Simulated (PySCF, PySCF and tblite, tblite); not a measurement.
# ethylene glycol (C2H6O2): conformers and averaged spectra, part 2 of 4

PySCF and tblite. Atoms count from 0. The steps go on from the part before.

## Step 10: Shieldings, conformer 1: PBE0/pcSseg-2

Job settings and geometry (Å):

```
{"job": {"xc": "PBE0", "basis": "pcSseg-2", "kind": "nmr", "pop": true}, "charge": 0, "multiplicity": 1}
O      1.512548     0.138012    -0.733994
C      0.698003    -0.499877     0.201775
C     -0.763944    -0.226790    -0.092909
O     -0.986314     1.162888    -0.191237
H      1.092498     0.995677    -0.890709
H      0.924066    -0.168788     1.241410
H      0.900501    -1.583359     0.166746
H     -1.419254    -0.705258     0.659902
H     -1.023559    -0.646581    -1.077618
H     -0.925661     1.538730     0.694106
```

The program printed:

```text
coarse grid: 8064 points
cycle   1  E = -229.9840368822  dE =  4.278e-01  |g| = 8.156e-01  |ddm| = 1.944e+00
cycle   2  E = -229.8326635466  dE =  1.514e-01  |g| = 1.230e+00  |ddm| = 1.353e+00
cycle   3  E = -230.1011389621  dE = -2.685e-01  |g| = 7.172e-02  |ddm| = 9.134e-01
cycle   4  E = -230.1020141080  dE = -8.751e-04  |g| = 2.470e-02  |ddm| = 5.609e-02
cycle   5  E = -230.1021475745  dE = -1.335e-04  |g| = 7.974e-03  |ddm| = 2.117e-02
cycle   6  E = -230.1021609871  dE = -1.341e-05  |g| = 7.664e-04  |ddm| = 6.405e-03
cycle   7  E = -230.1021611161  dE = -1.290e-07  |g| = 1.721e-04  |ddm| = 1.184e-03
final grid: 77064 points
cycle   8  E = -230.0965382830  dE = -8.158e-05  |g| = 8.425e-03  |ddm| = 3.213e-02
cycle   9  E = -230.0965253792  dE =  1.290e-05  |g| = 1.194e-02  |ddm| = 9.975e-03
cycle  10  E = -230.0965514373  dE = -2.606e-05  |g| = 8.378e-04  |ddm| = 6.037e-03
cycle  11  E = -230.0965515558  dE = -1.185e-07  |g| = 3.130e-04  |ddm| = 7.439e-04
cycle  12  E = -230.0965515768  dE = -2.106e-08  |g| = 3.153e-05  |ddm| = 2.297e-04
cycle  13  E = -230.0965515770  dE = -1.441e-10  |g| = 1.221e-05  |ddm| = 2.931e-05
converged SCF energy = -230.0965515770

GIAO shielding tensors (ppm)
atom      isotropic    diamagn.    paramagn.     s11        s22        s33       span
  0 O      310.487     383.373     -72.886    273.662    318.080    339.719     66.058
  1 C      115.782     239.537    -123.755     98.670    103.970    144.706     46.035
  2 C      115.180     239.664    -124.484     90.416    110.364    144.759     54.343
  3 O      307.035     383.684     -76.649    254.891    274.454    391.761    136.870
  4 H       29.021      31.161      -2.140     18.359     28.679     40.025     21.666
  5 H       27.783      29.909      -2.126     23.295     26.652     33.401     10.107
  6 H       27.745      28.657      -0.912     24.378     26.769     32.087      7.709
  7 H       27.567      29.472      -1.905     23.267     27.075     32.359      9.093
  8 H       27.709      29.105      -1.396     23.239     26.916     32.974      9.735
  9 H       31.717      31.751      -0.034     23.206     27.307     44.637     21.431
```

Run time: 19 s. Hardware: 1 thread of Arm Neoverse V2, shared host; peak memory 1 GiB.

Key values: HOMO -7.76 eV, LUMO 0.26 eV; dipole 2.39 D.

## Step 11: Single-point energy, conformer 1: PBE0/def2-TZVP

Changed since step 10:

```diff
@@ -1,2 +1,2 @@
-{"job": {"xc": "PBE0", "basis": "pcSseg-2", "kind": "nmr", "pop": true}, "charge": 0, "multiplicity": 1}
+{"job": {"xc": "PBE0", "basis": "def2-TZVP", "kind": "sp"}, "charge": 0, "multiplicity": 1}
 O      1.512548     0.138012    -0.733994
```

The program printed:

```text
coarse grid: 8064 points
cycle   1  E = -229.9810397208  dE =  4.336e-01  |g| = 8.121e-01  |ddm| = 2.115e+00
cycle   2  E = -229.8363650974  dE =  1.447e-01  |g| = 1.220e+00  |ddm| = 1.607e+00
cycle   3  E = -230.0973872540  dE = -2.610e-01  |g| = 6.794e-02  |ddm| = 1.077e+00
cycle   4  E = -230.0981799572  dE = -7.927e-04  |g| = 2.720e-02  |ddm| = 6.856e-02
cycle   5  E = -230.0983453248  dE = -1.654e-04  |g| = 7.303e-03  |ddm| = 2.362e-02
cycle   6  E = -230.0983566837  dE = -1.136e-05  |g| = 7.098e-04  |ddm| = 7.286e-03
cycle   7  E = -230.0983568038  dE = -1.201e-07  |g| = 1.460e-04  |ddm| = 1.276e-03
final grid: 77064 points
cycle   8  E = -230.0931521894  dE = -5.113e-05  |g| = 9.128e-03  |ddm| = 3.578e-02
cycle   9  E = -230.0931365620  dE =  1.563e-05  |g| = 1.302e-02  |ddm| = 1.119e-02
cycle  10  E = -230.0931670008  dE = -3.044e-05  |g| = 8.301e-04  |ddm| = 6.964e-03
cycle  11  E = -230.0931671211  dE = -1.203e-07  |g| = 2.643e-04  |ddm| = 8.278e-04
cycle  12  E = -230.0931671367  dE = -1.558e-08  |g| = 2.827e-05  |ddm| = 2.382e-04
cycle  13  E = -230.0931671368  dE = -1.210e-10  |g| = 1.322e-05  |ddm| = 3.357e-05
converged SCF energy = -230.0931671368
```

Wall time 4.6 s (1 thread of Arm Neoverse V2, shared host); peak memory 0.68 GiB.

Key values: HOMO -7.70 eV, LUMO 0.73 eV; dipole 2.35 D.

## Step 12: Shieldings, conformer 2: PBE0/pcSseg-2

Job settings and geometry (Å):

```
{"job": {"xc": "PBE0", "basis": "pcSseg-2", "kind": "nmr", "pop": false}, "charge": 0, "multiplicity": 1}
O      1.276150     0.615994    -0.465739
C      0.614461    -0.440988     0.190573
C     -0.595550    -0.771694    -0.654756
O     -1.404196     0.353729    -0.826001
H      1.914141     1.010716     0.135163
H      0.276348    -0.136934     1.199901
H      1.261638    -1.333746     0.299773
H     -1.191591    -1.557176    -0.162922
H     -0.246703    -1.182006    -1.625508
H     -0.795338     1.065906    -1.062984
```

The program printed:

```text
coarse grid: 8064 points
cycle   1  E = -229.9856082820  dE =  4.306e-01  |g| = 8.120e-01  |ddm| = 1.939e+00
cycle   2  E = -229.8384819102  dE =  1.471e-01  |g| = 1.218e+00  |ddm| = 1.361e+00
cycle   3  E = -230.1018300879  dE = -2.633e-01  |g| = 6.752e-02  |ddm| = 9.373e-01
cycle   4  E = -230.1025925051  dE = -7.624e-04  |g| = 2.292e-02  |ddm| = 4.894e-02
cycle   5  E = -230.1027035359  dE = -1.110e-04  |g| = 8.102e-03  |ddm| = 1.931e-02
cycle   6  E = -230.1027174756  dE = -1.394e-05  |g| = 9.834e-04  |ddm| = 6.565e-03
cycle   7  E = -230.1027176065  dE = -1.309e-07  |g| = 6.009e-04  |ddm| = 1.106e-03
final grid: 77064 points
cycle   8  E = -230.0969913502  dE = -7.892e-05  |g| = 8.922e-03  |ddm| = 3.049e-02
cycle   9  E = -230.0969775779  dE =  1.377e-05  |g| = 1.250e-02  |ddm| = 1.010e-02
cycle  10  E = -230.0970061504  dE = -2.857e-05  |g| = 8.663e-04  |ddm| = 6.277e-03
cycle  11  E = -230.0970062775  dE = -1.271e-07  |g| = 3.205e-04  |ddm| = 7.847e-04
cycle  12  E = -230.0970062994  dE = -2.192e-08  |g| = 3.060e-05  |ddm| = 2.337e-04
cycle  13  E = -230.0970062996  dE = -1.542e-10  |g| = 5.846e-06  |ddm| = 2.657e-05
converged SCF energy = -230.0970062996

GIAO shielding tensors (ppm)
atom      isotropic    diamagn.    paramagn.     s11        s22        s33       span
  0 O      311.448     385.966     -74.518    255.978    305.841    372.526    116.548
  1 C      115.542     239.869    -124.327     95.501    106.556    144.569     49.068
  2 C      118.280     236.426    -118.145     98.411    105.030    151.400     52.989
  3 O      311.421     383.236     -71.815    279.318    319.574    335.371     56.053
  4 H       30.717      31.644      -0.927     21.059     26.625     44.468     23.409
  5 H       27.515      30.600      -3.085     23.215     26.298     33.033      9.819
  6 H       27.596      28.946      -1.350     23.518     26.883     32.387      8.869
  7 H       27.868      28.044      -0.176     24.285     26.944     32.376      8.091
  8 H       27.444      27.997      -0.554     22.822     26.438     33.071     10.250
  9 H       29.172      31.074      -1.902     18.364     28.848     40.305     21.941
```

Wall time 17 s (1 thread of Arm Neoverse V2, shared host); peak memory 1 GiB.

In short: HOMO -7.75 eV, LUMO 0.32 eV; dipole 2.62 D.

## Step 13: Single-point energy, conformer 2: PBE0/def2-TZVP

Changed since step 12:

```diff
@@ -1,2 +1,2 @@
-{"job": {"xc": "PBE0", "basis": "pcSseg-2", "kind": "nmr", "pop": false}, "charge": 0, "multiplicity": 1}
+{"job": {"xc": "PBE0", "basis": "def2-TZVP", "kind": "sp"}, "charge": 0, "multiplicity": 1}
 O      1.276150     0.615994    -0.465739
```

The program printed:

```text
coarse grid: 8064 points
cycle   1  E = -229.9824207899  dE =  4.365e-01  |g| = 8.088e-01  |ddm| = 2.120e+00
cycle   2  E = -229.8427610784  dE =  1.397e-01  |g| = 1.207e+00  |ddm| = 1.594e+00
cycle   3  E = -230.0979115531  dE = -2.552e-01  |g| = 6.344e-02  |ddm| = 1.087e+00
cycle   4  E = -230.0985903983  dE = -6.788e-04  |g| = 2.556e-02  |ddm| = 5.949e-02
cycle   5  E = -230.0987337059  dE = -1.433e-04  |g| = 7.416e-03  |ddm| = 2.158e-02
cycle   6  E = -230.0987454503  dE = -1.174e-05  |g| = 9.341e-04  |ddm| = 7.166e-03
cycle   7  E = -230.0987455698  dE = -1.196e-07  |g| = 5.913e-04  |ddm| = 1.212e-03
final grid: 77064 points
cycle   8  E = -230.0934388256  dE = -4.898e-05  |g| = 9.620e-03  |ddm| = 3.433e-02
cycle   9  E = -230.0934222711  dE =  1.655e-05  |g| = 1.358e-02  |ddm| = 1.161e-02
cycle  10  E = -230.0934553274  dE = -3.306e-05  |g| = 8.523e-04  |ddm| = 7.385e-03
cycle  11  E = -230.0934554546  dE = -1.272e-07  |g| = 2.690e-04  |ddm| = 8.516e-04
cycle  12  E = -230.0934554706  dE = -1.600e-08  |g| = 2.751e-05  |ddm| = 2.335e-04
cycle  13  E = -230.0934554707  dE = -1.440e-10  |g| = 4.998e-06  |ddm| = 2.777e-05
converged SCF energy = -230.0934554707
```

It took 4.5 s on 1 thread of Arm Neoverse V2, shared host; peak memory 0.68 GiB.

This run: HOMO -7.69 eV, LUMO 0.79 eV; dipole 2.60 D.

## Step 14: Shieldings, conformer 3: PBE0/pcSseg-2

Job settings and geometry (Å):

```
{"job": {"xc": "PBE0", "basis": "pcSseg-2", "kind": "nmr", "pop": false}, "charge": 0, "multiplicity": 1}
O      1.734939    -0.256767     0.416863
C      0.513144    -0.557748    -0.196317
C     -0.511129     0.558597    -0.042007
O     -1.733748     0.256727    -0.652888
H      2.137970     0.474562    -0.062411
H      0.131267    -1.470185     0.294143
H      0.618023    -0.799666    -1.272647
H     -0.130192     1.470459    -0.534068
H     -0.614437     0.801739     1.034252
H     -2.136956    -0.473063    -0.170780
```

The program printed:

```text
coarse grid: 8064 points
cycle   1  E = -229.9831573537  dE =  4.147e-01  |g| = 8.057e-01  |ddm| = 1.944e+00
cycle   2  E = -229.8532930745  dE =  1.299e-01  |g| = 1.180e+00  |ddm| = 1.289e+00
cycle   3  E = -230.0973193054  dE = -2.440e-01  |g| = 6.762e-02  |ddm| = 8.322e-01
cycle   4  E = -230.0980350572  dE = -7.158e-04  |g| = 2.649e-02  |ddm| = 4.987e-02
cycle   5  E = -230.0981939513  dE = -1.589e-04  |g| = 6.456e-03  |ddm| = 2.182e-02
cycle   6  E = -230.0982025457  dE = -8.594e-06  |g| = 3.665e-04  |ddm| = 4.549e-03
final grid: 77064 points
cycle   7  E = -230.0930645867  dE = -7.785e-05  |g| = 9.197e-03  |ddm| = 2.636e-02
cycle   8  E = -230.0930492540  dE =  1.533e-05  |g| = 1.302e-02  |ddm| = 1.048e-02
cycle   9  E = -230.0930804523  dE = -3.120e-05  |g| = 8.308e-04  |ddm| = 6.602e-03
cycle  10  E = -230.0930805691  dE = -1.168e-07  |g| = 2.984e-04  |ddm| = 7.284e-04
cycle  11  E = -230.0930805881  dE = -1.898e-08  |g| = 2.691e-05  |ddm| = 2.089e-04
cycle  12  E = -230.0930805882  dE = -1.241e-10  |g| = 3.104e-06  |ddm| = 2.351e-05
converged SCF energy = -230.0930805882

GIAO shielding tensors (ppm)
atom      isotropic    diamagn.    paramagn.     s11        s22        s33       span
  0 O      304.629     380.177     -75.547    279.029    283.814    351.045     72.016
  1 C      113.985     238.893    -124.908     82.115    101.882    157.958     75.843
  2 C      113.988     239.334    -125.346     82.076    101.932    157.956     75.880
  3 O      304.500     380.002     -75.502    278.751    283.592    351.156     72.405
  4 H       31.340      31.145       0.195     22.434     28.181     43.403     20.969
  5 H       28.028      29.763      -1.735     24.659     28.454     30.972      6.313
  6 H       27.557      29.590      -2.033     23.959     27.737     30.976      7.017
  7 H       28.027      29.733      -1.706     24.658     28.453     30.968      6.310
  8 H       27.559      29.949      -2.389     23.956     27.744     30.978      7.022
  9 H       31.327      31.156       0.171     22.426     28.172     43.382     20.956
```

Run time: 17 s. Hardware: 1 thread of Arm Neoverse V2, shared host; peak memory 0.97 GiB.

In short: HOMO -7.70 eV, LUMO 0.44 eV; dipole 0.00 D.

## Step 15: Single-point energy, conformer 3: PBE0/def2-TZVP

Changed since step 14:

```diff
@@ -1,2 +1,2 @@
-{"job": {"xc": "PBE0", "basis": "pcSseg-2", "kind": "nmr", "pop": false}, "charge": 0, "multiplicity": 1}
+{"job": {"xc": "PBE0", "basis": "def2-TZVP", "kind": "sp"}, "charge": 0, "multiplicity": 1}
 O      1.734939    -0.256767     0.416863
```

The program printed:

```text
coarse grid: 8064 points
cycle   1  E = -229.9797148161  dE =  4.207e-01  |g| = 8.020e-01  |ddm| = 2.126e+00
cycle   2  E = -229.8573764532  dE =  1.223e-01  |g| = 1.168e+00  |ddm| = 1.452e+00
cycle   3  E = -230.0930948395  dE = -2.357e-01  |g| = 6.473e-02  |ddm| = 9.202e-01
cycle   4  E = -230.0937545683  dE = -6.597e-04  |g| = 2.877e-02  |ddm| = 5.976e-02
cycle   5  E = -230.0939435195  dE = -1.890e-04  |g| = 5.696e-03  |ddm| = 2.441e-02
cycle   6  E = -230.0939502696  dE = -6.750e-06  |g| = 3.239e-04  |ddm| = 4.928e-03
final grid: 77064 points
cycle   7  E = -230.0892657493  dE = -4.761e-05  |g| = 9.808e-03  |ddm| = 2.972e-02
cycle   8  E = -230.0892480454  dE =  1.770e-05  |g| = 1.393e-02  |ddm| = 1.159e-02
cycle   9  E = -230.0892830688  dE = -3.502e-05  |g| = 8.082e-04  |ddm| = 7.324e-03
cycle  10  E = -230.0892831796  dE = -1.107e-07  |g| = 2.622e-04  |ddm| = 7.909e-04
cycle  11  E = -230.0892831948  dE = -1.526e-08  |g| = 2.437e-05  |ddm| = 2.305e-04
cycle  12  E = -230.0892831949  dE = -1.172e-10  |g| = 3.202e-06  |ddm| = 2.538e-05
converged SCF energy = -230.0892831949
```

Run time: 4.3 s. Hardware: 1 thread of Arm Neoverse V2, shared host; peak memory 0.67 GiB.

This run: HOMO -7.63 eV, LUMO 0.89 eV; dipole 0.00 D.

## Step 16: Shieldings, conformer 4: PBE0/pcSseg-2

Job settings and geometry (Å):

```
{"job": {"xc": "PBE0", "basis": "pcSseg-2", "kind": "nmr", "pop": false}, "charge": 0, "multiplicity": 1}
O      1.779854    -0.283471    -0.384884
C      0.637108    -0.151647     0.410705
C     -0.648752    -0.126030    -0.403904
O     -1.794988    -0.081335     0.396504
H      1.847129     0.495275    -0.947212
H      0.677495     0.752634     1.057509
H      0.608188    -1.018593     1.088989
H     -0.703996    -1.046599    -1.005703
H     -0.607507     0.719497    -1.125725
H     -1.785648     0.744923     0.891193
```

The program printed:

```text
coarse grid: 8064 points
cycle   1  E = -229.9806538485  dE =  4.197e-01  |g| = 8.121e-01  |ddm| = 1.946e+00
cycle   2  E = -229.8410729244  dE =  1.396e-01  |g| = 1.205e+00  |ddm| = 1.353e+00
cycle   3  E = -230.0972569224  dE = -2.562e-01  |g| = 6.595e-02  |ddm| = 8.862e-01
cycle   4  E = -230.0979198400  dE = -6.629e-04  |g| = 2.703e-02  |ddm| = 4.876e-02
cycle   5  E = -230.0980863826  dE = -1.665e-04  |g| = 6.306e-03  |ddm| = 2.203e-02
cycle   6  E = -230.0980945069  dE = -8.124e-06  |g| = 5.177e-04  |ddm| = 4.367e-03
final grid: 77064 points
cycle   7  E = -230.0927804474  dE = -7.325e-05  |g| = 9.002e-03  |ddm| = 2.857e-02
cycle   8  E = -230.0927657960  dE =  1.465e-05  |g| = 1.273e-02  |ddm| = 1.080e-02
cycle   9  E = -230.0927956870  dE = -2.989e-05  |g| = 8.483e-04  |ddm| = 6.525e-03
cycle  10  E = -230.0927958090  dE = -1.220e-07  |g| = 3.022e-04  |ddm| = 7.439e-04
cycle  11  E = -230.0927958285  dE = -1.945e-08  |g| = 2.623e-05  |ddm| = 2.108e-04
cycle  12  E = -230.0927958286  dE = -1.147e-10  |g| = 3.146e-06  |ddm| = 2.292e-05
converged SCF energy = -230.0927958286

GIAO shielding tensors (ppm)
atom      isotropic    diamagn.    paramagn.     s11        s22        s33       span
  0 O      303.765     379.703     -75.939    279.027    284.938    347.328     68.301
  1 C      113.806     239.613    -125.808     82.065    101.977    157.375     75.310
  2 C      113.817     239.608    -125.791     82.143    101.934    157.375     75.232
  3 O      303.712     379.711     -75.999    278.966    284.754    347.418     68.451
  4 H       31.331      31.395      -0.064     22.450     28.363     43.181     20.731
  5 H       27.888      30.697      -2.809     24.046     28.220     31.400      7.354
  6 H       27.649      28.917      -1.268     24.536     27.861     30.549      6.013
  7 H       27.649      28.909      -1.260     24.543     27.854     30.549      6.006
  8 H       27.887      30.688      -2.801     24.046     28.211     31.404      7.358
  9 H       31.329      31.394      -0.065     22.452     28.361     43.172     20.720
```

It took 17 s on 1 thread of Arm Neoverse V2, shared host; peak memory 0.97 GiB.

In short: HOMO -7.75 eV, LUMO 0.29 eV; dipole 2.37 D.

## Step 17: Single-point energy, conformer 4: PBE0/def2-TZVP

Changed since step 16:

```diff
@@ -1,2 +1,2 @@
-{"job": {"xc": "PBE0", "basis": "pcSseg-2", "kind": "nmr", "pop": false}, "charge": 0, "multiplicity": 1}
+{"job": {"xc": "PBE0", "basis": "def2-TZVP", "kind": "sp"}, "charge": 0, "multiplicity": 1}
 O      1.779854    -0.283471    -0.384884
```

The program printed:

```text
coarse grid: 8064 points
cycle   1  E = -229.9772828176  dE =  4.258e-01  |g| = 8.085e-01  |ddm| = 2.126e+00
cycle   2  E = -229.8456257721  dE =  1.317e-01  |g| = 1.192e+00  |ddm| = 1.542e+00
cycle   3  E = -230.0931343492  dE = -2.475e-01  |g| = 6.303e-02  |ddm| = 9.912e-01
cycle   4  E = -230.0937392108  dE = -6.049e-04  |g| = 2.937e-02  |ddm| = 6.134e-02
cycle   5  E = -230.0939373346  dE = -1.981e-04  |g| = 5.508e-03  |ddm| = 2.497e-02
cycle   6  E = -230.0939435710  dE = -6.236e-06  |g| = 4.822e-04  |ddm| = 4.653e-03
final grid: 77064 points
cycle   7  E = -230.0889546161  dE = -4.519e-05  |g| = 9.622e-03  |ddm| = 3.169e-02
cycle   8  E = -230.0889375675  dE =  1.705e-05  |g| = 1.365e-02  |ddm| = 1.186e-02
cycle   9  E = -230.0889713121  dE = -3.374e-05  |g| = 8.283e-04  |ddm| = 7.241e-03
cycle  10  E = -230.0889714294  dE = -1.173e-07  |g| = 2.618e-04  |ddm| = 8.104e-04
cycle  11  E = -230.0889714447  dE = -1.525e-08  |g| = 2.341e-05  |ddm| = 2.325e-04
cycle  12  E = -230.0889714448  dE = -1.039e-10  |g| = 3.119e-06  |ddm| = 2.424e-05
converged SCF energy = -230.0889714448
```

Run time: 4.3 s. Hardware: 1 thread of Arm Neoverse V2, shared host; peak memory 0.67 GiB.

This run: HOMO -7.69 eV, LUMO 0.80 eV; dipole 2.39 D.

(Part 2 of 4 ends here.)
